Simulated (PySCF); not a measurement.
Identify the compound

Molecular formula: C4H5N. Simulated spectra:

1H NMR (400 MHz, computed): δ 6.12 (m, 1H), 5.51 (m, 1H), 5.50 (m, 1H), 3.00 (d, 2H).

13C{1H} NMR (computed): δ 139.1, 127.5, 122.4, 25.8.

- PBE0-D3(BJ)/def2-TZVP geometry
- σ from GIAO-B97-2/pcSseg-2
- program: PySCF 2.14.0 with density-fitted response routines
- non-relativistic Hamiltonian, one computed conformer, averaged over atoms made equivalent by symmetry, fast rotation or ring inversion, no solvent model

Referencing at the same level of theory: 1H (σref 31.64), 13C (σref 185.38) vs TMS.

Choose the structure that fits.
A. c1cc[nH]c1
B. N#CC1CC1
C. C/C=C/C#N
D. C=CCC#N
E. C/C=C\C#N

Answers

D. 

The formula gives 3 degrees of unsaturation (no ring in the answer). 4 carbon signals for 4 carbons: no two carbons are equivalent. Carbon types of the structure: 1 × C, 1 × CH, 2 × CH2, which accounts for all hydrogens. δC 139.1: alkene CH; the olefinic region. δC 127.5: terminal =CH2 carbon; the olefinic region. δC 122.4: nitrile carbon; typical of a nitrile. δH 5.51, 5.50: hydrogen on a terminal =CH2 carbon; olefinic region. δH 3.00: hydrogen on an allylic sp3 CH2; allylic position.

The others: N#CC1CC1 would give 3 carbon signals, not 4; c1cc[nH]c1 would give 2 carbon signals, not 4; C/C=C\C#N would give 3 signals for carbon-bound and other non-exchanging H, not 4; C/C=C/C#N would give 3 signals for carbon-bound and other non-exchanging H, not 4.

Shifts are as computed. Against solution values, carbons near 30 ppm lie about +3 ppm off and those near 130 ppm about +7 ppm. Of 1211 compounds with measured shifts, 218 miss one by over three times the rms of a fit or turn the order of signals round; such compounds aren't used in these exercises. No couplings were computed; multiplicities are counted from neighbouring protons, with m where these are inequivalent, close in shift, in a saturated or five-membered ring or joined by F or P, and br s for small geminal =CH2 splittings.

Run times: 5 timed runs behind this (B97-2/pcSseg-2 NMR shielding; inputs of 10 atoms) took 14 to 37 s of wall time each (median 20 s), on 1 to 2 threads of various AMD EPYC, Arm Neoverse and Intel Xeon processors. The hosts were shared with other jobs, which can slow a run.
